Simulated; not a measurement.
# What a trial cell of Ru₂N relaxes into

Theory: DFT PBE, scalar-relativistic, plane waves, PAW. Cutoff 420 eV, Γ-centred k mesh, Gaussian smearing, no spin polarisation in the final step.

Ru₂N was placed on the tetragonal zirconia structure type (P4_2/nmc, No. 137), with N in place of Zr, Ru in place of O, at a guessed volume.

```
CELL_PARAMETERS angstrom
3.65806 0.00000 0.00000
0.00000 3.65806 0.00000
0.00000 0.00000 5.26620
ATOMIC_POSITIONS crystal
Ru 0.00000 0.50000 0.20300
Ru 0.00000 0.50000 0.70300
Ru 0.50000 0.00000 0.29700
Ru 0.50000 0.00000 0.79700
N 0.00000 0.00000 0.00000
N 0.50000 0.50000 0.50000
```

Cell and atoms relax at zero pressure; the relaxation can't lower the symmetry of the start. After a coarse first stage the cell is made exact in the group found at 0.06 Å.

Formation energies are uncorrected and refer to the elements' standard structures at the same level (N₂ as a molecule).

(1) Which crystal results?

(2) What are its volume, energy, density and gap?

Answers

(1) It keeps P4_2/nmc (No. 137). Conventional cell: a = 3.527 Å, c = 5.741 Å. Ru is coordinated by 2 N at 1.95 Å; around N lie 4 Ru at 1.95 Å.

```cif
data_structure
_symmetry_space_group_name_H-M 'P4_2/nmc:1'
_symmetry_Int_Tables_number 137
_cell_length_a 3.5268
_cell_length_b 3.5268
_cell_length_c 5.7414
_cell_angle_alpha 90.000
_cell_angle_beta 90.000
_cell_angle_gamma 90.000
_cell_volume 71.41
loop_
_atom_site_label
_atom_site_type_symbol
_atom_site_symmetry_multiplicity
_atom_site_Wyckoff_symbol
_atom_site_fract_x
_atom_site_fract_y
_atom_site_fract_z
_atom_site_occupancy
Ru1 Ru 4 d 0.00000 0.50000 0.14519 1
N1 N 2 a 0.00000 0.00000 0.00000 1
```

(2) The volume per atom is 11.90 Å³, the density is 10.05 g/cm³ and the energy over the elements is 0.40 eV/atom. The gap on the 10×10×8 mesh is 0 eV (a metal).

The final run used a 10×10×8 mesh on its 6-atom cell and 0.10 eV smearing. For metals, differences of a few meV/atom aren't resolved. Symmetry constrained the relaxation, so the result can be a saddle point. The steps took about 5 core-minutes in all.